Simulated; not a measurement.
A run for the program: R-CAM-B3LYP/def2-TZVPP on CH3NO (SMILES NC=O).

Input:
```yaml
crystal:
  periodic: [false, false, false]
  atoms:
    - {symbol: N, position_ang: [-0.69349052, -0.03135274, -0.00925757]}
    - {symbol: C, position_ang: [0.66123218, 0.03381482, 0.00803266]}
    - {symbol: O, position_ang: [1.30815619, 1.04397940, -0.14519263]}
    - {symbol: H, position_ang: [-1.22696892, 0.80978338, -0.15881040]}
    - {symbol: H, position_ang: [-1.17580168, -0.90221097, 0.12458404]}
    - {symbol: H, position_ang: [1.12687273, -0.95401390, 0.18064390]}
basis:
  gaussian:
    orbitals: def2-TZVPP
hamiltonian:
  xc: {name: CAM-B3LYP}
scf: {lower_state_search: off}
```

The head of its log:

```
WARN dft: RAYON_NUM_THREADS=1 ignored (pool sized by the plan → 1); use --threads N
Functional definition: CAM-B3LYP
these checks for a lower state are left out or cut short: stability, starts, cluster_reference, orbital_swaps, neighbouring_geometries, increment
integrals: 0.04 GiB planned
663 factors; their error is unknown
integrals: 0.07 GiB planned
171 factors; integrals over basis functions are off by at most 1.4e-5 eV
mean field: 0.44 GiB planned
mean field evaluation 1: about -4617.6884 eV, gradient 5.7e1 eV
mean field evaluation 2: about -4614.4534 eV, gradient 7.3e1 eV
```

Question: Give the final energy of this run.

Answer: -169.9017 hartree.
